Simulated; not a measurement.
Wurtzite InN, treated with PBE (plane waves, PAW).

Numerical settings: plane-wave cutoff 520 eV, 12×12×6 k mesh (along the axes of the cell as run), Fermi–Dirac smearing 0.01 eV, scalar-relativistic PAW data made under PBE.

Starting structure:

```
InN
1.0
    3.54000     0.00000     0.00000
   -1.77000     3.06573     0.00000
    0.00000     0.00000     5.70000
In N
2 2
Direct
  0.33333   0.66667   0.00000
  0.66667   0.33333   0.50000
  0.33333   0.66667   0.37900
  0.66667   0.33333   0.87900
```

Task: Into what structure does the relaxation of cell and atoms lead at this level, with the symmetry of the start kept?

Result: The volume increases by 3.9 %; final space group P6_3mc.
```
InN
1.0
    3.58034     0.00000     0.00000
   -1.79017     3.10066     0.00000
    0.00000     0.00000     5.78750
In N
2 2
Cartesian
  0.00000   2.06711   0.00073
  1.79017   1.03355   2.89447
  0.00000   2.06711   2.19273
  1.79017   1.03355   5.08648
```

Note: the solid has no gap at this level, which affects its response.
